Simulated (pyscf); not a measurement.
# Insertion: :HC–F [singlet] + HCl → F–CH₂–Cl

Gas phase, singlet surface, charge 0. Bonds broken: Cl4–H5. Bonds formed: C2–Cl4, C2–H5. Single points on ωB97X-D3(BJ)/def2-SVP structures (PySCF, gas phase). MP2 and CC: frozen core, UHF for open shells. ΔMP2 is the change of the MP2 total energy from the triple- to the quadruple-zeta basis.

Transition state (Å):

```xyz
5

F      0.1780     0.0030     0.3323
C     -0.9530    -0.5027     0.8187
H     -1.0803    -1.5886     0.3909
Cl    -2.4145     0.4047    -0.2093
H     -1.5499    -0.9358    -0.3814
```

One imaginary mode, 1013i cm⁻¹; descent along it reached the two sides named.

```json
[
 {"bond": "Cl4–H5", "change": "breaks", "reactant side (Å)": "1.285", "saddle": "1.604", "product side": "2.353"},
 {"bond": "C2–Cl4", "change": "forms", "reactant side (Å)": "3.0", "saddle": "2.004", "product side": "1.772"},
 {"bond": "C2–H5", "change": "forms", "reactant side (Å)": "3.5", "saddle": "1.409", "product side": "1.100"}
]
```

Electronic energies relative to the separated reactants (kcal/mol):

```json
[
 {"level": "ωB97X-D3(BJ)/def2-TZVP", "barrier": "27.6", "reaction energy": "-84.0", "reverse barrier": "111.7"},
 {"level": "PBE/def2-TZVP", "barrier": "13.1", "reaction energy": "-86.7", "reverse barrier": "99.9"},
 {"level": "r²SCAN/def2-TZVP", "barrier": "16.1", "reaction energy": "-88.1", "reverse barrier": "104.2"},
 {"level": "B3LYP-D3(BJ)/def2-TZVP", "barrier": "24.8", "reaction energy": "-83.1", "reverse barrier": "107.9"},
 {"level": "PBE0-D3(BJ)/def2-TZVP", "barrier": "18.8", "reaction energy": "-88.7", "reverse barrier": "107.5"},
 {"level": "M06-2X/def2-TZVP", "barrier": "25.3", "reaction energy": "-85.0", "reverse barrier": "110.3"},
 {"level": "ωB97M-D3(BJ)/def2-TZVP", "barrier": "27.5", "reaction energy": "-81.2", "reverse barrier": "108.6"},
 {"level": "HF/def2-TZVP", "barrier": "54.2", "reaction energy": "-72.5", "reverse barrier": "126.6"},
 {"level": "MP2/def2-QZVPP", "barrier": "24.5", "reaction energy": "-87.5", "reverse barrier": "112.0"},
 {"level": "CCSD/def2-TZVPP", "barrier": "34.7", "reaction energy": "-79.1", "reverse barrier": "113.9"},
 {"level": "CCSD(T)/def2-TZVPP", "barrier": "30.3", "reaction energy": "-80.0", "reverse barrier": "110.3"},
 {"level": "CCSD(T)/def2-TZVPP + ΔMP2(QZVPP)", "barrier": "29.1", "reaction energy": "-80.9", "reverse barrier": "110.0"}
]
```

With CCSD(T)/def2-TZVPP + ΔMP2(QZVPP) energies and thermal terms (ideal gas, 1 atm, RRHO with modes under 100 cm⁻¹ raised to 100, one conformer, R ln 2 for rigid chiral ones), in kcal/mol:

```
T (K)   ΔH‡   ΔG‡     ΔH     ΔG
-----  ----  ----  -----  -----
298    28.5  38.2  -75.3  -64.9
600    28.2  48.2  -75.9  -54.0
900    28.5  58.1  -75.8  -43.1
1200   28.9  67.9  -75.4  -32.2
```

From the product side, •H₂C–F + Cl• lies, by one bond made or cut, 20.7 kcal/mol under this saddle at ωB97M-D3(BJ). This is the saddle that the search found; another between the same sides may lie lower. A restricted singlet here is unstable towards spin polarisation, as is usual where a triplet lies low; its energy is less safe. The CCSD(T) − MP2 part came from the unnamed code, without density fitting, on the same reference.
